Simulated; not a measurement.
A geometry optimisation of C2FS with PBE0-D3(BJ)/def2-SVP

The starting geometry of this gas-phase doublet was optimised with GFN2-xTB; its bonds are those of `[C]#CSF`.

```xyz
4

C    -1.5699    0.9409    0.2865
C    -0.6628    0.2782   -0.2355
F     1.1951   -1.3775    0.4378
S     0.1547   -1.0382   -0.8106
```

Task: Where would you expect an optimisation with PBE0-D3(BJ)/def2-SVP to take it?

Result: It keeps its bonds, and is `[C]#CSF`.

The energy falls by 0.26 eV over 7 steps:

| step | E − E(last) (eV) |
| --- | --- |
| 1 | 0.257 |
| 2 | 0.091 |
| 3 | 0.046 |
| 4 | 0.014 |
| 5 | 0.000 |
| 6 | 0.000 |
| 7 | 0.000 |

Final geometry (Å):

```json
{"atom": "C", "x (Å)": "-1.5814", "y (Å)": "1.0565", "z (Å)": "0.2186"}
{"atom": "C", "x (Å)": "-0.7412", "y (Å)": "0.1419", "z (Å)": "-0.1498"}
{"atom": "F", "x (Å)": "1.2419", "y (Å)": "-1.4217", "z (Å)": "0.3904"}
{"atom": "S", "x (Å)": "0.1978", "y (Å)": "-0.9734", "z (Å)": "-0.7811"}
```

Frequencies at the end are all real (lowest 137 cm⁻¹). Open shells are spin-unrestricted. Run with an electronic-structure code, 13 s on 1 thread of Intel(R) Xeon(R) 6975P-C (Granite Rapids) (shared host).
